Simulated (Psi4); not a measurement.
**C2H7Al (SMILES [CH3][AlH][CH3]) at wB97X-D/cc-pVDZ (sweep point 8)**

Aim: the vertical ionisation energy of C2H7Al at wB97X-D/cc-pVDZ (sweep point 8), from 2 runs. 

The results are computed with Psi4 1.11.

4 further runs of the same task are left out: 4 set aside as unsound or not needed.

### Step 1. The system as given

C2H7Al: 10 atoms, total charge 0, spin state singlet. As SMILES, `[CH3][AlH][CH3]`. The shape is that of a PBE0-D4/def2-TZVP optimisation.

Bond lengths: C1–Al2 1.954 Å, Al2–C3 1.954 Å, C1–H4 1.095 Å, C1–H5 1.092 Å, C1–H6 1.096 Å, Al2–H7 1.595 Å, C3–H8 1.093 Å, C3–H9 1.095 Å, C3–H10 1.096 Å. Some angles: C1–Al2–C3 121.2°, C1–Al2–H7 120.2°, C3–Al2–H7 118.5°, Al2–C1–H4 111.1°, Al2–C1–H5 113.4°, Al2–C1–H6 110.4°, Al2–C3–H8 113.4°, Al2–C3–H9 111.0°, Al2–C3–H10 110.5°, H4–C1–H5 108.0°.

### Step 2. The energy at wB97X-D/cc-pVDZ (sweep point 8)

input.in

```
memory 1.6 GB

molecule {
  0 1
  C     -1.219100     0.923600    -0.783300
  Al     0.496800     0.021800    -0.536400
  C      0.903900    -0.949000     1.109700
  H     -2.054000     0.233200    -0.621200
  H     -1.337000     1.368500    -1.773800
  H     -1.340300     1.723700    -0.043600
  H      1.605700     0.078800    -1.681200
  H      0.069000    -0.980000     1.814000
  H      1.201900    -1.980900     0.894300
  H      1.756300    -0.490900     1.624500
  symmetry c1
}

set {
  puream true
  scf_type pk
  dft_radial_points 250
  dft_spherical_points 1202
}

energy('wb97x-d/cc-pVDZ')
print_variables()
```

On the command line:

```console
$ psi4 -i input.in -o input.out -n 1
```

input.out:

```text
[...]
  Running in c1 symmetry.
[...]
  Nuclear repulsion =   96.450436935966493
[...]
  Multiplicity = 1
[...]
  Nalpha       = 16
  Nbeta        = 16
[...]
    Number of basis functions: 81
[...]
   @RKS iter   1:  -322.53848298928483   -6.38730e-01   8.98487e-03 DIIS/ADIIS
[...]
   @RKS iter   7:  -322.82028302610860   -7.36704e-08   6.42449e-07 DIIS
[...]
    Orbital Energies [Eh]
    ---------------------
    Doubly Occupied:
       1A    -56.173564     2A    -10.263653     3A    -10.263209
       4A     -4.229580     5A     -2.774042     6A     -2.765702
       7A     -2.765176     8A     -0.773941     9A     -0.763975
      10A     -0.478839    11A     -0.472476    12A     -0.470406
      13A     -0.465015    14A     -0.464683    15A     -0.356491
      16A     -0.351101
[...]
  @RKS Final Energy:  -322.82028302610860
   => Energetics <=
    Nuclear Repulsion Energy =             96.4504369359664935
    One-Electron Energy =                -635.5347217621838354
    Two-Electron Energy =                 238.7926056600688014
    DFT Exchange-Correlation Energy =     -22.5259482290910249
    Empirical Dispersion Energy =          -0.0026556308690538
    VV10 Nonlocal Energy =                  0.0000000000000000
    Total Energy =                       -322.8202830261085410
[...]
 Multipole Moments:
 ------------------------------------------------------------------------------------
     Multipole            Electronic (a.u.)      Nuclear  (a.u.)        Total (a.u.)
 ------------------------------------------------------------------------------------
 L = 1.  Multiply by 2.5417464519 to convert [e a0] to [Debye]
 Dipole X            :          1.2823786           -1.4775832           -0.1952046
 Dipole Y            :          0.0785439           -0.0876992           -0.0091553
 Dipole Z            :         -1.4973843            1.7012199            0.2038356
 Magnitude           :                                                    0.2823785
[...]
```

Wall time 82 s (1 thread of AMD EPYC 7R43 (Zen 3), shared host); peak memory 1.5 GiB.

### Step 3. The doublet cation at the same level

job.inp

```
memory 1600 MB

molecule mol {
  1 2
  C     -1.219100     0.923600    -0.783300
  Al     0.496800     0.021800    -0.536400
  C      0.903900    -0.949000     1.109700
  H     -2.054000     0.233200    -0.621200
  H     -1.337000     1.368500    -1.773800
  H     -1.340300     1.723700    -0.043600
  H      1.605700     0.078800    -1.681200
  H      0.069000    -0.980000     1.814000
  H      1.201900    -1.980900     0.894300
  H      1.756300    -0.490900     1.624500
  symmetry c1
}

set {
  basis                cc-pVDZ
  reference            uks
  puream               true
  scf_type             pk
  dft_radial_points    250
  dft_spherical_points 1202
  maxiter              100
}

energy("wb97x-d")
```

On the command line:

```console
$ psi4 job.inp job.out -n 1
```

job.out:

```text
[...]
  Running in c1 symmetry.
[...]
  Nuclear repulsion =   96.450436935966493
[...]
  Multiplicity = 2
[...]
  Nalpha       = 16
  Nbeta        = 15
[...]
    Number of basis functions: 81
[...]
   @UKS iter   1:  -322.16765563775857   -2.67902e-01   8.43109e-03 DIIS/ADIIS
[...]
   @UKS iter  15:  -322.44489315577016    3.87177e-07   5.08897e-07 DIIS
[...]
   @S^2 Observed:                7.622332603E-01
[...]
    Orbital Energies [Eh]
    ---------------------
    Alpha Occupied:
       1A    -56.447483     2A    -10.490850     3A    -10.484605
       4A     -4.500479     5A     -3.042966     6A     -3.041020
       7A     -3.034551     8A     -0.994322     9A     -0.980417
      10A     -0.759141    11A     -0.687382    12A     -0.682841
      13A     -0.676000    14A     -0.671029    15A     -0.634942
      16A     -0.586334
    Alpha Virtual:
      17A     -0.179343    18A     -0.102718    19A     -0.069930
      20A     -0.032222    21A      0.013514    22A      0.022591
      23A      0.028641    24A      0.032514    25A      0.044993
[...]
  @UKS Final Energy:  -322.44489315577016
   => Energetics <=
    Nuclear Repulsion Energy =             96.4504369359664935
    One-Electron Energy =                -627.9123602984395802
    Two-Electron Energy =                 231.3719353357182626
    DFT Exchange-Correlation Energy =     -22.3522494981463211
    Empirical Dispersion Energy =          -0.0026556308690538
    VV10 Nonlocal Energy =                  0.0000000000000000
    Total Energy =                       -322.4448931557701599
[...]
 Multipole Moments:
 ------------------------------------------------------------------------------------
     Multipole            Electronic (a.u.)      Nuclear  (a.u.)        Total (a.u.)
 ------------------------------------------------------------------------------------
 L = 1.  Multiply by 2.5417464519 to convert [e a0] to [Debye]
 Dipole X            :          1.8675959           -1.4775832            0.3900127
 Dipole Y            :          0.1429426           -0.0876992            0.0552434
 Dipole Z            :         -2.1711019            1.7012199           -0.4698820
 Magnitude           :                                                    0.6131483
[...]
```

Run time: 3.6 min. Hardware: 1 thread of AMD EPYC 7R43 (Zen 3), shared host; peak memory 1.5 GiB.

### Step 4. Outcome

Level: wB97X-D/cc-pVDZ (sweep point 8).

```
                                          quantity          value
                      singlet C2H7Al: total energy  -322.82028 Eh
                     singlet C2H7Al: dipole moment         0.72 D
                       singlet C2H7Al: HOMO energy       -9.55 eV
                       singlet C2H7Al: LUMO energy        0.90 eV
                     singlet C2H7Al: HOMO–LUMO gap       10.46 eV
                 singlet C2H7Al: dispersion energy   -6.97 kJ/mol
                      doublet cation: total energy  -322.44489 Eh
doublet cation: HOMO energy (highest over α and β)      -15.05 eV
 doublet cation: LUMO energy (lowest over α and β)      -10.71 eV
                 doublet cation: dispersion energy   -6.97 kJ/mol
                              doublet cation: ⟨S²⟩          0.762
vertical ionisation energy (to the doublet cation)      10.215 eV
```

What this shows: Removing an electron at fixed nuclei costs 10.21 eV (986 kJ/mol). The negative HOMO energy of the first species, 9.55 eV, lies 0.66 eV below that difference.
